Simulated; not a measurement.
C axis length (Å) of solids drawn from the class of elemental solids other than molecular ones, at two levels: PBE (plane waves, PAW), and PBE0 (PAW).

| solid | PBE | PBE0 | shift (%) |
|---|---|---|---|
| hcp Ru | 4.292 | 4.238 | -1.26 |
| body-centred tetragonal In | 5.035 | 5.014 | -0.42 |
| hcp Hf | 5.068 | 5.083 | +0.30 |
| double-hcp La | 12.086 | 12.176 | +0.74 |
| hcp Os | 4.346 | 4.303 | -0.99 |
| hcp Tc | 4.403 | 4.347 | -1.27 |
| hcp Re | 4.482 | 4.444 | -0.85 |
| hcp Y | 5.681 | 5.651 | -0.53 |
| hcp Sc | 5.165 | 5.195 | +0.58 |
| hcp Ti | 4.650 | 4.649 | -0.02 |

The shifts run from -1.27 % to +0.74 %, with a median of -0.47 %.

Over all 10 rows PBE0 is the larger in 3. The PBE0 runs use coarser k-meshes (hcp Ru: 12×12×6, against 24×24×14 under PBE) and a lower cutoff (460 against 520 eV), so the smallest shifts, such as that of hcp Ti, can't be put down to the functional.

The program's runs of these crystals have no spin polarisation. Meta-GGA and hybrid levels favour moments, which can bear on hcp Y, hcp Sc, hcp Ti.

Spin–orbit coupling is left out, also for the solids with elements from indium on (body-centred tetragonal In, hcp Hf, double-hcp La, hcp Os, hcp Re); its size isn't shown.

The program's density-functional and Hartree–Fock values are scalar-relativistic unless marked +SOC, with PAW data made under PBE.
